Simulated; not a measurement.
1T (CdI2-type) PbI2, treated with G0W0@HSE06 (hard PAW, contour deformation).

The cell has the measured lattice parameters. Conventional cell: a = 4.5580 Å, b = 4.5580 Å, c = 6.9860 Å, α = 90.00°, β = 90.00°, γ = 120.00°.

The quasiparticle gap at Γ at a fixed k mesh 3×3×2:

| response cutoff | value (eV) |
|---|---|
| 105 eV, 564 empty bands | 4.520 |
| 140 eV, 869 empty bands | 4.559 |
| 175 eV, 1214 empty bands | 4.578 |
| 210 eV, 1596 empty bands | 4.589 |

**Question.** Taking the value to converge with the response cutoff E as E^(−3/2), extrapolate from the last two rows.

**Answer.** With y = y∞ + c/w and weights w = 2315 and 3043 for the last two rows, y∞ = (w2 y2 − w1 y1)/(w2 − w1) = (3043 × 4.589 − 2315 × 4.578)/728 = 4.624 eV, which lies 0.035 beyond the last row. Successive pairs of rows give 4.631, 4.626, 4.624. The limit also hangs on the law assumed, so its last digits aren't firm.

The other settings are not extrapolated, so this is the limit in one setting alone.

The smallest gap on this mesh is 3.53 eV at the 210 eV cutoff, away from Γ.

Spin–orbit coupling is not included; with these elements it can move the gap by several tenths of an eV or more.

Note: filled d or f shells below the valence bands can shift G0W0 gaps through exchange with them, which wasn't tested here. Note: GW on a hybrid start was not checked against another program.
